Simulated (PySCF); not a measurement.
# H2O: NMR shifts at several levels of theory

How much do the NMR shifts of H2O (`O`) depend on the level of theory, and what does each level cost?

Computed with PySCF 2.14.0, with density-fitted response routines of our own, on a single molecule in the gas phase. Atoms are numbered from 0 throughout.

## Step 1: The molecule as given

3 atoms, charge 0, multiplicity 1; geometry from: GFN2-xTB.

Bonds of the start (Å): O0–H1 0.96, O0–H2 0.96.

## Step 2: NMR shieldings: X3LYP/pcseg-1

The job: settings as JSON, then the geometry in Å.

```
{"job": {"kind": "nmr", "xc": "X3LYP", "basis": "pcseg-1", "pop": false}, "charge": 0, "multiplicity": 1}
O      0.004291     0.378521    -0.002555
H     -0.768585    -0.189524    -0.011120
H      0.775774    -0.191535     0.001121
```

Method: GIAO X3LYP/pcseg-1 NMR shielding, non-relativistic, gas phase.

Launch:

```console
$ OMP_NUM_THREADS=1 python probes_run.py task.json out
```

The driver reads the jobs from task.json and runs them one after another.

What it wrote:

```text
coarse grid: 2328 points
cycle   1  E = -76.2877756986  dE =  8.447e-03  |g| = 6.430e-01  |ddm| = 1.337e+00
cycle   2  E = -76.2176263411  dE =  7.015e-02  |g| = 8.981e-01  |ddm| = 8.819e-01
cycle   3  E = -76.3629271734  dE = -1.453e-01  |g| = 2.383e-02  |ddm| = 5.294e-01
cycle   4  E = -76.3630300143  dE = -1.028e-04  |g| = 2.881e-03  |ddm| = 1.337e-02
cycle   5  E = -76.3630314131  dE = -1.399e-06  |g| = 3.819e-04  |ddm| = 1.640e-03
final grid: 21952 points
cycle   6  E = -76.3784896038  dE = -7.412e-06  |g| = 1.290e-03  |ddm| = 6.520e-03
cycle   7  E = -76.3784893825  dE =  2.213e-07  |g| = 1.752e-03  |ddm| = 1.642e-03
cycle   8  E = -76.3784899179  dE = -5.354e-07  |g| = 4.005e-05  |ddm| = 9.903e-04
cycle   9  E = -76.3784899183  dE = -3.689e-10  |g| = 5.180e-06  |ddm| = 3.402e-05
converged SCF energy = -76.3784899183

GIAO shielding tensors (ppm)
atom      isotropic    diamagn.    paramagn.     s11        s22        s33       span
  0 O      339.785     383.630     -43.845    316.802    343.169    359.383     42.581
  1 H       31.216      30.940       0.276     24.139     25.652     43.856     19.716
  2 H       31.215      30.935       0.279     24.138     25.652     43.853     19.715
```

Wall time 0.22 s (1 thread of Intel Xeon at 2.30GHz, shared host).

Shifts follow as δ = σ(reference) − σ, with reference shieldings (ppm) from runs at the same level and on the same kind of geometry: ¹H TMS 31.94, ¹⁷O H2O 339.8. The references are single molecules in the gas phase, so shifts against H2O, NH3, PH3, H3PO4 or CFCl3 are not on the usual liquid scales and can be off by tens of ppm. This molecule is itself the reference for ¹⁷O, where its shift is zero by definition. Atoms listed in one row are averaged.

```csv
atoms,environment,σ (ppm),δ (ppm)
"H1, H2",hydrogen on an oxygen,31.22,0.72
O0,oxygen bonded to 2 H,339.8,0.0
```

## Step 3: NMR shieldings: PW91/pcseg-1

The job: settings as JSON, then the geometry in Å.

```
{"job": {"kind": "nmr", "xc": "PW91", "basis": "pcseg-1", "pop": false}, "charge": 0, "multiplicity": 1}
O      0.004291     0.378521    -0.002555
H     -0.768585    -0.189524    -0.011120
H      0.775774    -0.191535     0.001121
```

Level: GIAO PW91/pcseg-1 NMR shielding, non-relativistic, gas phase.

What it wrote:

```text
coarse grid: 2328 points
cycle   1  E = -76.2628845957  dE =  5.905e-02  |g| = 7.265e-01  |ddm| = 1.362e+00
cycle   2  E = -76.0611873777  dE =  2.017e-01  |g| = 1.258e+00  |ddm| = 1.195e+00
cycle   3  E = -76.3588851725  dE = -2.977e-01  |g| = 3.110e-02  |ddm| = 8.105e-01
cycle   4  E = -76.3590913923  dE = -2.062e-04  |g| = 5.762e-03  |ddm| = 2.613e-02
cycle   5  E = -76.3590970049  dE = -5.613e-06  |g| = 1.078e-03  |ddm| = 3.692e-03
final grid: 21952 points
cycle   6  E = -76.3792042295  dE = -1.399e-05  |g| = 2.362e-03  |ddm| = 1.046e-02
cycle   7  E = -76.3792028463  dE =  1.383e-06  |g| = 3.697e-03  |ddm| = 3.635e-03
cycle   8  E = -76.3792052313  dE = -2.385e-06  |g| = 2.626e-04  |ddm| = 2.242e-03
cycle   9  E = -76.3792052454  dE = -1.412e-08  |g| = 2.140e-06  |ddm| = 1.882e-04
cycle  10  E = -76.3792052454  dE = -7.248e-13  |g| = 6.673e-07  |ddm| = 1.771e-06
converged SCF energy = -76.3792052454

GIAO shielding tensors (ppm)
atom      isotropic    diamagn.    paramagn.     s11        s22        s33       span
  0 O      338.885     383.247     -44.362    314.971    344.103    357.581     42.610
  1 H       31.414      31.033       0.381     24.417     25.995     43.830     19.414
  2 H       31.413      31.029       0.384     24.416     25.995     43.828     19.413
```

Run time: 0.26 s. Hardware: 1 thread of Intel Xeon at 2.30GHz, shared host.

Key values: δ O0 0.0, H1 0.37 ppm (means over like atoms).

## Step 4: NMR shieldings: HF/MINI

The job: settings as JSON, then the geometry in Å.

```
{"job": {"kind": "nmr", "xc": "HF", "basis": "MINI", "pop": false}, "charge": 0, "multiplicity": 1}
O      0.004291     0.378521    -0.002555
H     -0.768585    -0.189524    -0.011120
H      0.775774    -0.191535     0.001121
```

With the program's defaults for keys left out, this is: GIAO HF/MINI NMR shielding, non-relativistic, gas phase.

What it wrote:

```text
final grid: 21952 points
cycle   1  E = -75.4131653665  dE = -7.525e-03  |g| = 3.266e-01  |ddm| = 1.740e+00
cycle   2  E = -75.4548125202  dE = -4.165e-02  |g| = 4.915e-02  |ddm| = 5.865e-01
cycle   3  E = -75.4555379587  dE = -7.254e-04  |g| = 1.066e-02  |ddm| = 5.714e-02
cycle   4  E = -75.4555886663  dE = -5.071e-05  |g| = 2.746e-04  |ddm| = 2.264e-02
cycle   5  E = -75.4555887371  dE = -7.083e-08  |g| = 7.033e-05  |ddm| = 1.034e-03
cycle   6  E = -75.4555887407  dE = -3.586e-09  |g| = 3.143e-06  |ddm| = 2.727e-04
cycle   7  E = -75.4555887407  dE = -2.956e-12  |g| = 2.029e-09  |ddm| = 5.140e-06
converged SCF energy = -75.4555887407

GIAO shielding tensors (ppm)
atom      isotropic    diamagn.    paramagn.     s11        s22        s33       span
  0 O      399.613     382.364      17.249    388.181    394.066    416.594     28.413
  1 H       30.452      26.730       3.722     23.791     25.421     42.145     18.354
  2 H       30.452      26.731       3.721     23.791     25.421     42.144     18.353
```

It took 0.05 s on 1 thread of Intel Xeon at 2.30GHz, shared host.

This run: δ O0 0.0, H1 0.83 ppm (means over like atoms).

## Step 5: NMR shieldings: LDA/MINI

The job: settings as JSON, then the geometry in Å.

```
{"job": {"kind": "nmr", "xc": "LDA", "basis": "MINI", "pop": false}, "charge": 0, "multiplicity": 1}
O      0.004291     0.378521    -0.002555
H     -0.768585    -0.189524    -0.011120
H      0.775774    -0.191535     0.001121
```

Method: GIAO LDA/MINI NMR shielding, non-relativistic, gas phase.

What it wrote:

```text
coarse grid: 2328 points
cycle   1  E = -75.1830875104  dE =  1.618e-01  |g| = 4.678e-01  |ddm| = 1.711e+00
cycle   2  E = -75.1758905749  dE =  7.197e-03  |g| = 5.004e-01  |ddm| = 1.537e+00
cycle   3  E = -75.2638374108  dE = -8.795e-02  |g| = 5.942e-03  |ddm| = 8.238e-01
cycle   4  E = -75.2638534759  dE = -1.607e-05  |g| = 1.677e-04  |ddm| = 1.495e-02
cycle   5  E = -75.2638534867  dE = -1.083e-08  |g| = 2.278e-05  |ddm| = 2.856e-04
final grid: 21952 points
cycle   6  E = -75.2810925351  dE = -8.791e-08  |g| = 3.892e-03  |ddm| = 1.262e-02
cycle   7  E = -75.2810920067  dE =  5.285e-07  |g| = 4.094e-03  |ddm| = 1.238e-02
cycle   8  E = -75.2810977410  dE = -5.734e-06  |g| = 5.224e-06  |ddm| = 6.307e-03
cycle   9  E = -75.2810977410  dE = -1.098e-11  |g| = 1.220e-07  |ddm| = 1.110e-05
converged SCF energy = -75.2810977410

GIAO shielding tensors (ppm)
atom      isotropic    diamagn.    paramagn.     s11        s22        s33       span
  0 O      376.713     382.588      -5.876    367.655    374.686    387.797     20.142
  1 H       30.588      26.537       4.050     24.079     26.178     41.506     17.428
  2 H       30.587      26.538       4.049     24.078     26.178     41.505     17.427
```

It took 0.1 s on 1 thread of Intel Xeon at 2.30GHz, shared host.

This run: δ O0 0.0, H1 -0.19 ppm (means over like atoms).

## Step 6: Shielding tensors: PBE/MINI

The job: settings as JSON, then the geometry in Å.

```
{"job": {"kind": "nmr", "xc": "PBE", "basis": "MINI", "pop": false}, "charge": 0, "multiplicity": 1}
O      0.004291     0.378521    -0.002555
H     -0.768585    -0.189524    -0.011120
H      0.775774    -0.191535     0.001121
```

Method: GIAO PBE/MINI NMR shielding, non-relativistic, gas phase.

What it wrote:

```text
coarse grid: 2328 points
cycle   1  E = -75.6639918201  dE =  1.609e-01  |g| = 4.576e-01  |ddm| = 1.709e+00
cycle   2  E = -75.6588988101  dE =  5.093e-03  |g| = 4.838e-01  |ddm| = 1.521e+00
cycle   3  E = -75.7423283816  dE = -8.343e-02  |g| = 6.556e-03  |ddm| = 8.125e-01
cycle   4  E = -75.7423463507  dE = -1.797e-05  |g| = 1.088e-04  |ddm| = 1.460e-02
cycle   5  E = -75.7423463552  dE = -4.486e-09  |g| = 1.602e-05  |ddm| = 1.872e-04
final grid: 21952 points
cycle   6  E = -75.7517515167  dE = -1.902e-07  |g| = 3.226e-03  |ddm| = 9.198e-03
cycle   7  E = -75.7517512594  dE =  2.573e-07  |g| = 3.322e-03  |ddm| = 1.014e-02
cycle   8  E = -75.7517550884  dE = -3.829e-06  |g| = 1.023e-05  |ddm| = 5.216e-03
cycle   9  E = -75.7517550884  dE = -4.466e-11  |g| = 7.268e-08  |ddm| = 2.159e-05
converged SCF energy = -75.7517550884

GIAO shielding tensors (ppm)
atom      isotropic    diamagn.    paramagn.     s11        s22        s33       span
  0 O      365.402     381.896     -16.493    356.585    362.572    377.050     20.466
  1 H       30.880      26.614       4.266     24.497     26.775     41.367     16.869
  2 H       30.879      26.615       4.264     24.497     26.775     41.365     16.868
```

Run time: 0.12 s. Hardware: 1 thread of Intel Xeon at 2.30GHz, shared host.

This run: δ O0 0.0, H1 -0.26 ppm (means over like atoms).

## Step 7: Shielding tensors: BLYP/MINI

The job: settings as JSON, then the geometry in Å.

```
{"job": {"kind": "nmr", "xc": "BLYP", "basis": "MINI", "pop": false}, "charge": 0, "multiplicity": 1}
O      0.004291     0.378521    -0.002555
H     -0.768585    -0.189524    -0.011120
H      0.775774    -0.191535     0.001121
```

Method: GIAO BLYP/MINI NMR shielding, non-relativistic, gas phase.

What it wrote:

```text
coarse grid: 2328 points
cycle   1  E = -75.7243935895  dE =  1.651e-01  |g| = 4.656e-01  |ddm| = 1.707e+00
cycle   2  E = -75.7178800271  dE =  6.514e-03  |g| = 4.945e-01  |ddm| = 1.564e+00
cycle   3  E = -75.8060472717  dE = -8.817e-02  |g| = 6.211e-03  |ddm| = 8.405e-01
cycle   4  E = -75.8060634685  dE = -1.620e-05  |g| = 1.268e-04  |ddm| = 1.398e-02
cycle   5  E = -75.8060634742  dE = -5.745e-09  |g| = 1.136e-05  |ddm| = 1.946e-04
final grid: 21952 points
cycle   6  E = -75.8170973033  dE = -7.341e-08  |g| = 3.708e-03  |ddm| = 1.062e-02
cycle   7  E = -75.8170969002  dE =  4.031e-07  |g| = 3.845e-03  |ddm| = 1.179e-02
cycle   8  E = -75.8171020562  dE = -5.156e-06  |g| = 9.654e-06  |ddm| = 6.072e-03
cycle   9  E = -75.8171020562  dE = -3.993e-11  |g| = 6.306e-08  |ddm| = 2.071e-05
converged SCF energy = -75.8171020562

GIAO shielding tensors (ppm)
atom      isotropic    diamagn.    paramagn.     s11        s22        s33       span
  0 O      361.673     382.026     -20.353    354.844    359.359    370.817     15.973
  1 H       30.878      26.581       4.298     24.491     26.870     41.274     16.783
  2 H       30.878      26.582       4.296     24.491     26.870     41.273     16.781
```

Run time: 0.13 s. Hardware: 1 thread of Intel Xeon at 2.30GHz, shared host.

In short: δ O0 0.0, H1 -0.21 ppm (means over like atoms).

(Continued in part 2 of 2.)
